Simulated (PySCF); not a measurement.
## Structure from 2D NMR

Compound of formula C3H5F. Correlations simulated from computed shifts and the bond graph:

HSQC (one-bond C–H):
| δH | δC |
| --- | --- |
| 4.59 | 71.1 |
| 0.90 | 6.8 |
| 0.46 | 6.8 |

COSY cross peaks (H two or three bonds apart, from the bond graph; peaks can be absent where the dihedral angle is near 90°):
| δH | δH |
| --- | --- |
| 4.59 | 0.90 |
| 4.59 | 0.46 |
| 0.90 | 0.46 |

HMBC (two and three bonds, from the bond graph; two-bond peaks within aromatic rings are usually weak or absent):
| δH | δC |
| --- | --- |
| 4.59 | 6.8 |
| 0.90 | 71.1, 6.8 |
| 0.46 | 71.1, 6.8 |

[PySCF: σ from GIAO-PBE0/pcSseg-1; coordinates at the GFN2-xTB level; isolated molecule; one averaged value for each set of equivalent atoms; single conformer; non-relativistic Hamiltonian]

Referencing at the same level of theory: 1H (31.72 ppm), 13C (186.93 ppm) vs TMS.

Exchangeable hydrogens are left out of these lists.

Question: Assemble the structure.

Answer: SMILES FC1CC1.

Numbering as in the mapped SMILES `[F:1][CH:2]1[CH2:3][CH2:4]1` (H(Xn): hydrogen on atom n). Ha(C3), Ha(C4) are cis to F1 on the ring; Hb(C3), Hb(C4) are trans to F1 on the ring.

1. δC 71.1 is C2, a three-membered-ring carbon (δH 4.59).
2. δC 6.8 is C3/C4, a three-membered-ring carbon (δH 0.46, 0.90).
3. COSY links 4.59–0.90, 4.59–0.46, 0.90–0.46.

Shifts are as computed. Against solution values, carbons near 30 ppm lie about +3 ppm off and those near 130 ppm about +5 ppm (rms about the fit 2.1 ppm; single classes can miss by 10 ppm). Of 1328 compounds with measured shifts, 309 miss one by over three times the rms of a fit or turn the order of signals round; such compounds aren't used in these exercises. Signals without a measured value on file couldn't be tested in this way; 1H shifts scatter by 0.2 ppm about their fit, and single ones miss by 0.5 ppm.

The PBE0/pcSseg-1 NMR shielding run behind this (9 atoms in its input) needed 6.2 s of wall time on one thread of Arm Neoverse V1, with a peak memory of 0.48 GiB. The host was shared with other jobs.
